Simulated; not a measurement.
Born–Oppenheimer molecular dynamics of BClH$_{4}$O (7 atoms, charge 0, multiplicity 1). It starts at the highest image of a converged band. Of that band: The profile has 2 maxima (images 1, 6) with wells between them (image 3): this band takes more than one step, which may be the mechanism or a detour left from its start path. A vibrational analysis at the climbing image gives one clearly imaginary mode, 700i cm⁻¹: a first-order saddle point.

All numbers below come from RKS r2SCAN-D4/def2-SVP.

- ensemble: NVE (velocity Verlet)
- time step: 0.5 fs
- steps asked: 200
- starting velocities drawn for: 100 K
- seed: 9749

Frames 5 fs apart, positions in Å, forces in eV/Å.

Velocities at 10 fs (Å/ps):

```
B 1.23 -0.73 1.16
Cl 0.30 -0.06 0.67
H -1.31 -1.63 -6.64
O -0.81 0.39 -1.08
H 0.31 0.70 -6.13
H -8.44 -4.61 -5.08
H -1.51 9.44 -1.01
```

```xyz
7
Properties=species:S:1:pos:R:3:forces:R:3 time_fs=10 energy_less_start_eV=0.045 T=31
B -0.160 0.230 0.070 0.10 -0.04 0.61
Cl 0.015 0.008 2.245 -0.10 -0.03 -0.22
H 0.939 -0.074 -0.285 0.00 -0.23 -0.28
O -1.395 -0.090 -0.376 -0.19 0.10 -0.12
H -1.535 -0.933 -0.824 0.31 0.06 0.12
H -0.081 1.561 0.225 -0.17 0.23 -0.15
H -0.148 1.236 1.117 0.05 -0.09 0.04
7
Properties=species:S:1:pos:R:3:forces:R:3 time_fs=15 energy_less_start_eV=0.017 T=74
B -0.154 0.225 0.082 -0.23 -0.15 0.32
Cl 0.017 0.008 2.247 -0.06 0.05 -0.46
H 0.927 -0.104 -0.342 -0.18 -0.01 0.02
O -1.400 -0.087 -0.382 0.21 0.32 0.23
H -1.498 -0.924 -0.841 0.19 -0.20 -0.03
H -0.135 1.571 0.193 0.04 0.13 0.18
H -0.150 1.264 1.105 0.03 -0.13 -0.26
7
Properties=species:S:1:pos:R:3:forces:R:3 time_fs=20 energy_less_start_eV=0.000 T=100
B -0.154 0.216 0.102 -0.58 -0.28 0.30
Cl 0.017 0.008 2.246 -0.02 -0.12 -0.67
H 0.883 -0.137 -0.397 0.06 0.16 0.19
O -1.402 -0.081 -0.386 0.36 -0.18 0.14
H -1.415 -0.932 -0.850 0.00 0.21 0.11
H -0.181 1.610 0.193 0.19 -0.09 -0.02
H -0.145 1.271 1.042 -0.02 0.31 -0.05
7
Properties=species:S:1:pos:R:3:forces:R:3 time_fs=25 energy_less_start_eV=-0.035 T=154
B -0.165 0.202 0.129 -0.27 -0.27 0.85
Cl 0.018 0.007 2.241 -0.05 -0.21 -0.93
H 0.852 -0.134 -0.412 0.24 0.19 0.20
O -1.399 -0.077 -0.386 0.20 -0.10 0.27
H -1.334 -0.919 -0.850 -0.25 -0.06 -0.16
H -0.188 1.641 0.177 0.15 0.13 -0.41
H -0.143 1.340 0.972 -0.02 0.32 0.18
7
Properties=species:S:1:pos:R:3:forces:R:3 time_fs=30 energy_less_start_eV=-0.182 T=383
B -0.181 0.182 0.175 0.55 -0.10 1.26
Cl 0.018 0.005 2.229 -0.20 -0.15 -1.23
H 0.866 -0.086 -0.376 -0.07 0.14 0.24
O -1.392 -0.075 -0.383 -0.03 -0.31 0.21
H -1.309 -0.902 -0.876 -0.26 0.10 -0.13
H -0.157 1.692 0.099 0.07 0.11 0.20
H -0.146 1.484 0.912 -0.06 0.21 -0.56
7
Properties=species:S:1:pos:R:3:forces:R:3 time_fs=35 energy_less_start_eV=-0.436 T=774
B -0.188 0.158 0.249 0.19 -0.48 1.09
Cl 0.017 0.002 2.209 -0.42 -0.06 -1.43
H 0.875 -0.008 -0.291 0.05 -0.05 -0.04
O -1.386 -0.077 -0.376 0.27 -0.12 0.66
H -1.341 -0.864 -0.936 0.01 0.23 -0.05
H -0.109 1.779 0.012 -0.01 0.30 -0.39
H -0.164 1.679 0.780 -0.09 0.19 0.17
7
Properties=species:S:1:pos:R:3:forces:R:3 time_fs=40 energy_less_start_eV=-0.677 T=1147
B -0.190 0.124 0.344 -0.08 -0.86 -0.53
Cl 0.013 -0.002 2.180 -0.64 0.11 -0.88
H 0.889 0.061 -0.207 -0.14 -0.13 -0.05
O -1.375 -0.080 -0.358 0.63 0.20 1.58
H -1.370 -0.783 -1.015 0.31 0.13 -0.13
H -0.068 1.933 -0.115 -0.04 0.22 -0.09
H -0.194 1.921 0.637 -0.04 0.34 0.11
7
Properties=species:S:1:pos:R:3:forces:R:3 time_fs=45 energy_less_start_eV=-0.870 T=1447
B -0.193 0.071 0.426 -0.05 -0.70 -2.55
Cl 0.005 -0.005 2.145 -0.69 0.13 0.91
H 0.877 0.100 -0.140 -0.05 -0.14 -0.17
O -1.356 -0.082 -0.319 0.38 -0.31 1.52
H -1.327 -0.649 -1.106 0.42 0.53 0.25
H -0.035 2.136 -0.246 -0.20 0.30 0.64
H -0.235 2.243 0.497 0.18 0.19 -0.59
7
Properties=species:S:1:pos:R:3:forces:R:3 time_fs=50 energy_less_start_eV=-1.085 T=1779
B -0.196 0.004 0.455 0.93 0.11 -2.79
Cl -0.008 -0.007 2.117 -0.51 0.04 2.57
H 0.857 0.106 -0.115 0.18 -0.20 -0.38
O -1.332 -0.088 -0.256 -0.68 -0.61 0.38
H -1.194 -0.409 -1.161 0.07 0.43 0.22
H -0.021 2.394 -0.338 0.14 -0.04 -0.45
H -0.262 2.623 0.328 -0.14 0.27 0.45
7
Properties=species:S:1:pos:R:3:forces:R:3 time_fs=55 energy_less_start_eV=-1.178 T=1922
B -0.175 -0.061 0.426 2.57 0.56 -0.47
Cl -0.024 -0.009 2.104 -0.16 -0.10 2.25
H 0.869 0.063 -0.174 -0.02 -0.23 -0.22
O -1.318 -0.102 -0.191 -1.56 -0.24 -2.06
H -1.059 -0.072 -1.140 -0.83 -0.05 0.51
H -0.008 2.682 -0.440 -0.01 0.06 0.00
H -0.286 3.032 0.172 0.01 0.01 -0.01
7
Properties=species:S:1:pos:R:3:forces:R:3 time_fs=60 energy_less_start_eV=-1.167 T=1905
B -0.106 -0.115 0.384 0.46 0.32 0.47
Cl -0.042 -0.011 2.107 0.36 -0.27 1.03
H 0.889 -0.030 -0.284 0.18 -0.10 0.00
O -1.325 -0.120 -0.152 -0.06 0.60 -1.38
H -1.102 0.257 -1.028 -0.94 -0.56 -0.12
H 0.001 2.981 -0.534 -0.24 0.40 0.43
H -0.305 3.447 0.007 0.24 -0.40 -0.43
7
Properties=species:S:1:pos:R:3:forces:R:3 time_fs=65 energy_less_start_eV=-1.026 T=1688
B -0.027 -0.161 0.349 -2.07 0.52 -0.04
Cl -0.056 -0.016 2.117 0.79 -0.40 -0.09
H 0.940 -0.148 -0.388 -0.03 -0.04 0.47
O -1.333 -0.129 -0.134 1.44 0.74 -0.35
H -1.351 0.451 -0.922 -0.13 -0.80 0.01
H -0.002 3.308 -0.607 0.24 -0.38 -0.32
H -0.311 3.834 -0.181 -0.24 0.37 0.32
```

Of the whole run (100 fs, mean temperature of the second half 1653 K): The conserved energy stayed within 0.11 meV per atom of its start (net change -0.001 meV per atom), so the integration is sound. The kinetic energy rose, since the run started high on the potential surface and went downhill. It ends in pieces (BClH2O + H2), so much of that is their flight and rotation, not heat. A run of 0.1 ps of so small a system gives no equilibrium averages. The orbitals stay closed-shell, which can raise the energy where a bond breaks towards radicals; this wasn't checked here.

Time of the run: 4.6 min on 2 threads of Arm Neoverse V1 (shared host), peak memory 0.13 GiB.
